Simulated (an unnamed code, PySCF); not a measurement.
Dissociation curve of SMILES FC(F)F. The C2–H5 bond (C2 also carries F, F, F; H5 carries nothing else) is pulled apart rigidly from the PBE0/def2-TZVP optimised geometry.

Levels: RKS-PBE = restricted PBE/cc-pVDZ in the unnamed code; UKS-PBE = unrestricted PBE/cc-pVDZ (unnamed code); RKS-PBE0 = restricted PBE0/cc-pVDZ in PySCF; UCCSD(T) = PySCF with CCSD(T) on UHF/cc-pVDZ, 4 core orbitals frozen.

Energies relative to the lowest point of each curve near equilibrium, in kcal/mol; the last columns give the difference from UCCSD(T):

| R / Å | RKS-PBE | UKS-PBE | RKS-PBE0 | UCCSD(T) | RKS-PBE − UCCSD(T) | UKS-PBE − UCCSD(T) | RKS-PBE0 − UCCSD(T) |
|---|---|---|---|---|---|---|---|
| 0.87 | 35.1 | 35.1 | 33.5 | 34.4 | 0.7 | 0.7 | -0.9 |
| 0.94 | 15.1 | 15.1 | 13.9 | 14.4 | 0.7 | 0.7 | -0.5 |
| 0.98 | 8.1 | 8.1 | 7.2 | 7.5 | 0.6 | 0.6 | -0.3 |
| 1.02 | 3.6 | 3.6 | 2.9 | 3.1 | 0.5 | 0.5 | -0.1 |
| 1.07 | 0.5 | 0.5 | 0.3 | 0.4 | 0.2 | 0.2 | 0.0 |
| 1.09 | 0.0 | 0.0 | 0.0 | 0.0 | 0.0 | 0.0 | 0.0 |
| 1.14 | 0.0 | 0.0 | 0.5 | 0.5 | -0.4 | -0.4 | 0.1 |
| 1.19 | 1.6 | 1.6 | 2.6 | 2.5 | -0.9 | -0.9 | 0.1 |
| 1.27 | 6.2 | 6.2 | 8.1 | 8.0 | -1.8 | -1.8 | 0.1 |
| 1.36 | 13.5 | 13.5 | 16.5 | 16.4 | -2.8 | -2.8 | 0.1 |
| 1.48 | 24.8 | 24.8 | 29.3 | 29.0 | -4.2 | -4.2 | 0.3 |
| 1.65 | 41.5 | 41.5 | 48.1 | 47.1 | -5.6 | -5.6 | 1.0 |
| 1.80 | 55.4 | 55.4 | 64.0 | 62.1 | -6.7 | -6.7 | 1.9 |
| 1.95 | 68.1 | 68.1 | 78.5 | 75.1 | -7.0 | -7.0 | 3.4 |
| 2.20 | 86.1 | 86.1 | 99.4 | 92.4 | -6.4 | -6.4 | 7.0 |
| 2.43 | 99.4 | 96.1 | 115.1 | 102.3 | -2.9 | -6.2 | 12.8 |
| 2.64 | 109.2 | 100.8 | 126.8 | 106.5 | 2.7 | -5.7 | 20.4 |
| 2.94 | 119.9 | 103.8 | 140.0 | 108.6 | 11.3 | -4.8 | 31.4 |
| 3.31 | 129.0 | 105.2 | 151.7 | 109.3 | 19.7 | -4.1 | 42.4 |
| 3.78 | 136.3 | 105.8 | 161.4 | 109.6 | 26.7 | -3.7 | 51.8 |

RKS-PBE is furthest from UCCSD(T) at 3.78 (26.7 kcal/mol, above); its mean absolute difference over the points is 5.1 kcal/mol.

UKS-PBE is furthest from UCCSD(T) at 1.95 (-7.0 kcal/mol, below); its mean absolute difference over the points is 3.2 kcal/mol.

RKS-PBE0 is furthest from UCCSD(T) at 3.78 (51.8 kcal/mol, above); its mean absolute difference over the points is 8.7 kcal/mol.

The restricted form behind RKS-PBE, RKS-PBE0 keeps the bonding electrons paired and can't separate into open-shell fragments. The unrestricted determinant behind UKS-PBE is spin-contaminated at 2.20 to 3.78 Å (<S²> up to 1.0, against 0.00 for a pure singlet). The unrestricted determinant behind UCCSD(T) is spin-contaminated at 1.65 to 3.78 Å (<S²> up to 1.0, against 0.00 for a pure singlet).
